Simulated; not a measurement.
Consider the hydrogenolysis of a C–C bond: `CC(Cl)C=N` + H₂ → `N=CCCl` + CH₄.

Computed with an electronic-structure code on PBE0-D4/def2-TZVP structures; ΔE is electronic, products minus reactants. CCSD(T)/CBS adds triple-zeta CCSD(T) − MP2 to the extrapolated MP2 energy (def2 sets, frozen cores). This one scheme is used for every species. Functionals use def2-TZVPP. B3LYP here is the variant with VWN-RPA as its local correlation; programs differ in this. One conformer a species, not always the lowest.

```json
{"level": "PBE-D4", "ΔE (kJ/mol)": "-57.0", "difference from CCSD(T)/CBS": "-2.7"}
{"level": "r2SCAN-D4", "ΔE (kJ/mol)": "-57.4", "difference from CCSD(T)/CBS": "-3.1"}
{"level": "PBE0-D4", "ΔE (kJ/mol)": "-58.8", "difference from CCSD(T)/CBS": "-4.5"}
{"level": "B3LYP-D4", "ΔE (kJ/mol)": "-59.2", "difference from CCSD(T)/CBS": "-4.9"}
{"level": "r2SCAN", "ΔE (kJ/mol)": "-59.1", "difference from CCSD(T)/CBS": "-4.8"}
{"level": "PBE0", "ΔE (kJ/mol)": "-64.1", "difference from CCSD(T)/CBS": "-9.8"}
{"level": "B3LYP", "ΔE (kJ/mol)": "-68.9", "difference from CCSD(T)/CBS": "-14.6"}
{"level": "HF/def2-TZVPP", "ΔE (kJ/mol)": "-73.2", "difference from CCSD(T)/CBS": "-18.9"}
{"level": "MP2/def2-TZVPP", "ΔE (kJ/mol)": "-50.6", "difference from CCSD(T)/CBS": "3.7"}
{"level": "SCS-MP2/def2-TZVPP", "ΔE (kJ/mol)": "-54.3", "difference from CCSD(T)/CBS": "0.0"}
{"level": "CCSD/def2-TZVPP", "ΔE (kJ/mol)": "-59.3", "difference from CCSD(T)/CBS": "-5.0"}
{"level": "HF/def2-QZVPP", "ΔE (kJ/mol)": "-73.2", "difference from CCSD(T)/CBS": "-18.9"}
{"level": "MP2/def2-QZVPP", "ΔE (kJ/mol)": "-50.0", "difference from CCSD(T)/CBS": "4.3"}
{"level": "SCS-MP2/def2-QZVPP", "ΔE (kJ/mol)": "-53.8", "difference from CCSD(T)/CBS": "0.5"}
{"level": "MP2/CBS(def2)", "ΔE (kJ/mol)": "-49.5", "difference from CCSD(T)/CBS": "4.8"}
{"level": "CCSD/CBS(def2)", "ΔE (kJ/mol)": "-58.3", "difference from CCSD(T)/CBS": "-4.0"}
{"level": "CCSD(T)/CBS", "ΔE (kJ/mol)": "-54.3", "difference from CCSD(T)/CBS": "0"}
```

Largest T1 diagnostic among the species: 0.011.

The D4 term adds +9.7 kJ/mol with B3LYP and +5.3 kJ/mol with PBE0; it sums over pairs of atoms, weighted by their polarisabilities, and B3LYP, whose exchange is more repulsive, gets the larger term. In def2-TZVPP, CCSD(T) changes the Hartree–Fock value by +17.9 kJ/mol (the triples alone add +4.0 kJ/mol) and MP2 changes it by +22.7 kJ/mol.

CCSD(T)/CBS has its own doubt, a few kJ/mol and more with outer-core shells, so smaller differences from it don't rank the levels.

Wall times of runs on species here (2 to 11 atoms): PBE-D4/def2-TZVPP single point (4 runs), 0.1 to 2.5 s each on 2 to 4 threads; PBE0-D4/def2-TZVP vibrational analysis (3 runs), 0.15 to 96 s each on 2 threads; B3LYP-D4/def2-TZVPP single point (4 runs), 0.1 to 4.2 s each on 2 to 4 threads; r2SCAN-D4/def2-TZVPP single point (4 runs), 0.2 to 4.7 s each on 2 to 4 threads; PBE0-D4/def2-TZVP relaxation (4 runs), 0.15 to 28 s each on 2 to 4 threads; CCSD(T)/def2-TZVPP single point (4 runs), 0.1 s to 2.1 min each on 2 to 4 threads. The processor was Arm Neoverse V1 (where recorded). Some hosts were shared with other jobs. The program was a development build.
